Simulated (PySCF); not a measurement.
**SiH2SF (SMILES F[SiH]S) at U-r2SCAN/STO-3G**

Aim: the vertical doublet–quartet gap of SiH2SF at U-r2SCAN/STO-3G, from 2 runs. 

Program for the calculation: PySCF 2.14.0.

5 further runs of the same task are left out: 1 that didn't finish, 4 set aside as unsound or not needed.

### Step 1. The molecule

SiH2SF: 5 atoms, total charge 0, spin state doublet. SMILES: `F[SiH]S`. The shape is that of a PBE0-D4/def2-TZVP optimisation. This is one conformer, not always the lowest.

Bond lengths: F1–Si2 1.603 Å, Si2–S3 2.122 Å, Si2–H4 1.489 Å, S3–H5 1.344 Å. Angles: F1–Si2–S3 112.5°, F1–Si2–H4 107.6°, S3–Si2–H4 105.3°, Si2–S3–H5 95.0°.

### Step 2. The energy at U-r2SCAN/STO-3G

File job.py:

```python
from pyscf import gto, dft

system = gto.M(
    atom='''
F     -1.242300    -0.527200     1.134200
Si    -0.629400    -0.168000    -0.303300
S      1.400700     0.438500    -0.191800
H     -0.621800    -1.416500    -1.115500
H      1.142700     1.599500     0.435000
''',
    max_memory=1860,
    basis='sto-3g',
    spin=1,
    verbose=3,
)

mf = dft.UKS(system, xc='r2scan')
mf.grids.level = 5
mf.conv_tol = 1e-10
mf.kernel()
if not mf.converged:
    mf = mf.newton().run(mf.mo_coeff, mf.mo_occ)

e_tot = mf.e_tot
print(f'total energy: {e_tot:.8f} hartree')
```

On the command line:

```
$ OMP_NUM_THREADS=1 python job.py
```

The log of the run:

```text
WARN: HOMO -0.156896531436112 >= LUMO -0.156896531436115

converged SCF energy = -779.419273431716  <S^2> = 0.75103138  2S+1 = 2.0010311
total energy: -779.41927343 hartree
```

Wall time 10 s (1 thread of Arm Neoverse V1, shared host); peak memory 0.24 GiB.

### Step 3. The quartet at the same level

File job.py:

```python
from pyscf import gto, dft

system = gto.M(
    atom='''
F     -1.242300    -0.527200     1.134200
Si    -0.629400    -0.168000    -0.303300
S      1.400700     0.438500    -0.191800
H     -0.621800    -1.416500    -1.115500
H      1.142700     1.599500     0.435000
''',
    spin=3,
    basis='sto-3g',
    max_memory=1860,
    verbose=4,
)

ks = dft.UKS(system, xc='r2scan')
ks.grids.level = 5
ks.conv_tol = 1e-10
ks.kernel()
if not ks.converged:
    ks = ks.newton().run(ks.mo_coeff, ks.mo_occ)

e_final = ks.e_tot
print(f'total energy: {e_final:.8f} hartree')
```

On the command line:

```
$ OMP_NUM_THREADS=1 python job.py
```

The log of the run:

```text
PySCF version 2.14.0

[... 63 lines left out ...]
[... the frontier-level lines of each cycle are left out ...]
[... 11 lines left out ...]
[... 11 lines left out ...]
[... 11 lines left out ...]
[... 11 lines left out ...]
[... 11 lines left out ...]
[... 11 lines left out ...]
[... 5 lines left out ...]

cycle= 15 E= -779.11140934782  delta_E= -4.18e-08  |g|= 1.68e-05  |ddm|= 0.00123


cycle= 16 E= -779.111409348308  delta_E= -4.87e-10  |g|= 1.63e-06  |ddm|= 0.000132


cycle= 17 E= -779.111409348311  delta_E= -3.41e-12  |g|= 1.03e-06  |ddm|= 9.93e-06


Extra cycle  E= -779.111409348267  delta_E= 4.46e-11  |g|= 4.97e-06  |ddm|= 6.78e-05
converged SCF energy = -779.111409348267  <S^2> = 3.7526733  2S+1 = 4.0013364
total energy: -779.11140935 hartree
```

Run time: 15 s. Hardware: 1 thread of Arm Neoverse V1, shared host; peak memory 0.24 GiB.

### Step 4. What came out

Level: U-r2SCAN/STO-3G.

| quantity | value |
| --- | --- |
| doublet: total energy | -779.41927 Eh |
| doublet: dipole moment | 1.04 D |
| doublet: HOMO energy (highest over α and β) | -1.33 eV |
| doublet: LUMO energy (lowest over α and β) | 0.49 eV |
| doublet: ⟨S²⟩ | 0.751 |
| quartet: total energy | -779.11141 Eh |
| quartet: dipole moment | 1.22 D |
| quartet: ⟨S²⟩ | 3.753 |
| vertical energy of the quartet above the doublet | 8.377 eV |

At this shape the quartet lies 8.38 eV (808 kJ/mol) above the doublet. In a minimal basis such a difference can be off by several eV, whatever the method. Mulliken charges (doublet) run from -0.21 on F1 to +0.45 on Si2; they depend strongly on the basis.
